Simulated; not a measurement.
Bulk modulus B0 (GPa) of solids drawn from the class of tetrahedrally bonded semiconductors and semimetals, at two levels: PBE (plane waves, PAW), and PBE0 (plane waves, PAW).

```csv
solid,PBE,PBE0,shift (%)
zinc-blende HgS (metastable phase),50.3,60.2,+19.7
zinc-blende InP,59.5,70.7,+18.8
zinc-blende InAs,48.5,59.3,+22
cubic BN,372,404,+8.6
zinc-blende BP,162,175,+8
zinc-blende CuCl,48.7,46.6,-4
zinc-blende BAs,131,147,+12
zinc-blende CuI,39.0,37.4,-4
zinc-blende GaN (metastable phase),172,200,+16.3
```

The shifts run from about -4 % to +22 %, with a median of about +12 %.

Over all 9 rows PBE0 is the larger in 7.

The program's runs of these crystals have no spin polarisation.

Spin–orbit coupling is left out, also for the solids with elements from indium on (zinc-blende HgS, zinc-blende InP, zinc-blende InAs, zinc-blende CuI); its size isn't shown.

Each level is taken at its own relaxed cell. Caveats: the gap of the solid is closed in this run (PBE: zinc-blende InAs). The program's density-functional and Hartree–Fock values are scalar-relativistic unless marked +SOC, with PAW data made under PBE.

The program is an electronic-structure code.
